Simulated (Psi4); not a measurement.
**CH4OSi (SMILES CO[SiH]) at DSD-PBEP86/aug-cc-pVDZ (density fitting for correlation)**

What is the energy change on altering one bond length of CH4OSi at DSD-PBEP86/aug-cc-pVDZ (density fitting for correlation)? 

The results are computed with Psi4 1.11.

3 further runs of the same task are left out: 3 set aside as unsound or not needed. Runs told in other sessions of the task aren't counted.

## (1) Starting point

The species is CH4OSi (7 atoms), meant as a singlet with charge 0. As SMILES, `CO[SiH]`. The shape is that of a PBE0-D4/def2-TZVP optimisation. This is one conformer, not always the lowest.

Bond lengths: C1–O2 1.410 Å, O2–Si3 1.639 Å, C1–H4 1.092 Å, C1–H5 1.095 Å, C1–H6 1.092 Å, Si3–H7 1.552 Å. Angles: C1–O2–Si3 130.6°, O2–C1–H4 109.2°, O2–C1–H5 110.9°, O2–C1–H6 109.2°, O2–Si3–H7 97.1°, H4–C1–H5 109.5°, H4–C1–H6 108.5°, H5–C1–H6 109.5°.

## (2) The energy at DSD-PBEP86/aug-cc-pVDZ (density fitting for correlation)

The input, calc.py:

```python
import psi4

psi4.set_memory('2200 MB')
psi4.set_num_threads(1)
psi4.set_output_file('output.dat', False)

molecule = psi4.geometry("""
0 1
C     -0.96829567     0.91746203    -0.63967229
O     -0.83752662    -0.84376271     1.35606747
Si     1.50592275    -2.62161705     2.32417416
H     -2.44984095     0.34166248    -1.95681140
H      0.83866045     1.03462505    -1.64160508
H     -1.45376631     2.77317309     0.12358809
H      3.48030860    -1.73023324     0.34789858
units bohr
symmetry c1
""")

psi4.set_options({
    'reference': 'rks',
    'puream': True,
    'e_convergence': 1e-09,
    'd_convergence': 1e-08,
    'scf_type': 'pk',
    'dft_radial_points': 99,
    'dft_spherical_points': 590,
    'num_frozen_docc': 7,
})

result = psi4.energy("dsd-pbep86/aug-cc-pVDZ", molecule=molecule)
print(f'dsd-pbep86/aug-cc-pVDZ energy: {result:.10f} Eh')
```

Run with:

```sh
python calc.py
```

output.dat:

```text
[...]
  Running in c1 symmetry.
[...]
  Nuclear repulsion =  101.069904561138330
[...]
  Multiplicity = 1
[...]
  Nalpha       = 16
  Nbeta        = 16
[...]
    Number of basis functions: 109
[...]
   @RKS iter   1:  -404.35045420187811   -6.40114e-01   4.49232e-03 ADIIS/DIIS
[...]
   @RKS iter  10:  -404.46664891605087   -2.66027e-11   8.00901e-09 DIIS
[...]
    Orbital Energies [Eh]
    ---------------------
    Doubly Occupied:
       1A    -67.886544     2A    -20.087992     3A    -10.920422
       4A     -5.864909     5A     -4.054126     6A     -4.052710
       7A     -4.049124     8A     -1.258987     9A     -0.865509
      10A     -0.659443    11A     -0.582635    12A     -0.579659
      13A     -0.506571    14A     -0.426503    15A     -0.423254
      16A     -0.300973
[...]
  @RKS Final Energy:  -404.46664891605087
   => Energetics <=
    Nuclear Repulsion Energy =            101.0699045611383298
    One-Electron Energy =                -758.6698205558641348
    Two-Electron Energy =                 263.4757697538942125
    DFT Exchange-Correlation Energy =     -10.3425026752192277
    Empirical Dispersion Energy =           0.0000000000000000
    VV10 Nonlocal Energy =                  0.0000000000000000
    Total Energy =                       -404.4666489160508718
[...]
 Multipole Moments:
 ------------------------------------------------------------------------------------
     Multipole            Electronic (a.u.)      Nuclear  (a.u.)        Total (a.u.)
 ------------------------------------------------------------------------------------
 L = 1.  Multiply by 2.5417464519 to convert [e a0] to [Debye]
 Dipole X            :          0.3960200           -0.3626770            0.0333429
 Dipole Y            :         -3.1806913            3.6121422            0.4314509
 Dipole Z            :          3.5285635           -4.0483827           -0.5198192
 Magnitude           :                                                    0.6763680
[...]
```

On the terminal:

```text
dsd-pbep86/aug-cc-pVDZ energy: -404.7008660078 Eh
```

Run time: 23 s. Hardware: 1 thread of AMD EPYC 7R43 (Zen 3), shared host; peak memory 0.99 GiB.

## (3) The distorted shape

The input, ch4osi.xyz:

```xyz
7
CH4OSi
C     -0.990525     0.454498    -0.073386
O     -0.921325    -0.477502     0.982714
Si     0.318775    -1.418302     1.495014
H     -1.774525     0.149798    -0.770386
H      0.443800     0.547500    -0.868700
H     -1.247425     1.436498     0.330514
H      1.363575    -0.946602     0.449214
```

The input, ch4osi_ase.py:

```python
import numpy as np
from ase.calculators.psi4 import Psi4
from ase.io import read

mol = read('ch4osi.xyz')
calc = Psi4(atoms=mol, method='dsd-pbep86', basis='aug-cc-pVDZ', memory='2200MB', num_threads=1, charge=0, multiplicity=1, label='ch4osi')
calc.psi4.set_options({'puream': True, 'e_convergence': 1e-09, 'd_convergence': 1e-08, 'scf_type': 'pk', 'dft_radial_points': 99, 'dft_spherical_points': 590, 'num_frozen_docc': 7})
mol.calc = calc

print(f'energy: {mol.get_potential_energy():.6f} eV')
```

Run with:

```sh
python ch4osi_ase.py
```

ch4osi.dat:

```text
[...]
  Running in c1 symmetry.
[...]
  Nuclear repulsion =   99.458630554430599
[...]
  Multiplicity = 1
[...]
  Nalpha       = 16
  Nbeta        = 16
[...]
    Number of basis functions: 109
[...]
   @RKS iter   1:  -404.25783502778211   -7.41990e-01   4.54132e-03 ADIIS/DIIS
[...]
   @RKS iter  11:  -404.38737597777759   -5.91172e-12   4.26949e-09 DIIS
[...]
    Orbital Energies [Eh]
    ---------------------
    Doubly Occupied:
       1A    -67.890496     2A    -20.102932     3A    -10.967114
       4A     -5.868940     5A     -4.058138     6A     -4.056824
       7A     -4.053015     8A     -1.269697     9A     -0.852863
      10A     -0.645033    11A     -0.590841    12A     -0.581593
      13A     -0.476842    14A     -0.434220    15A     -0.383948
      16A     -0.302125
[...]
  @RKS Final Energy:  -404.38737597777759
   => Energetics <=
    Nuclear Repulsion Energy =             99.4586305544305986
    One-Electron Energy =                -755.2862398988836503
    Two-Electron Energy =                 261.7423343509461802
    DFT Exchange-Correlation Energy =     -10.3021009842706803
    Empirical Dispersion Energy =           0.0000000000000000
    VV10 Nonlocal Energy =                  0.0000000000000000
    Total Energy =                       -404.3873759777775945
[...]
 Multipole Moments:
 ------------------------------------------------------------------------------------
     Multipole            Electronic (a.u.)      Nuclear  (a.u.)        Total (a.u.)
 ------------------------------------------------------------------------------------
 L = 1.  Multiply by 2.5417464519 to convert [e a0] to [Debye]
 Dipole X            :         -0.1604547            0.0552228           -0.1052319
 Dipole Y            :         -3.2985475            3.6392391            0.3406916
 Dipole Z            :          3.9331335           -4.2801027           -0.3469692
 Magnitude           :                                                    0.4975260
[...]
```

On the terminal:

```text
energy: -11010.519254 eV
```

Run time: 25 s. Hardware: 1 thread of AMD EPYC 7R43 (Zen 3), shared host; peak memory 1 GiB.

## (4) What came out

Level: DSD-PBEP86/aug-cc-pVDZ (density fitting for correlation), 7 core orbitals frozen.

| quantity | value |
| --- | --- |
| first shape: total energy | -404.70087 Eh |
| first shape: HOMO energy (SCF part's orbitals) | -8.19 eV |
| first shape: LUMO energy (SCF part's orbitals) | -0.30 eV |
| first shape: HOMO–LUMO gap (SCF part's orbitals) | 7.89 eV |
| distorted shape: total energy | -404.62912 Eh |
| distorted shape: HOMO energy (SCF part's orbitals) | -8.22 eV |
| distorted shape: LUMO energy (SCF part's orbitals) | -0.37 eV |
| distorted shape: HOMO–LUMO gap (SCF part's orbitals) | 7.85 eV |
| energy change with the C1–H5 bond stretched from 1.095 to 1.643 Å | 1.952 eV |

In words: With the C1–H5 bond stretched from 1.095 to 1.643 Å the energy rises by 1.95 eV (188 kJ/mol). The first shape isn't relaxed at this level, so the change isn't measured from a minimum.
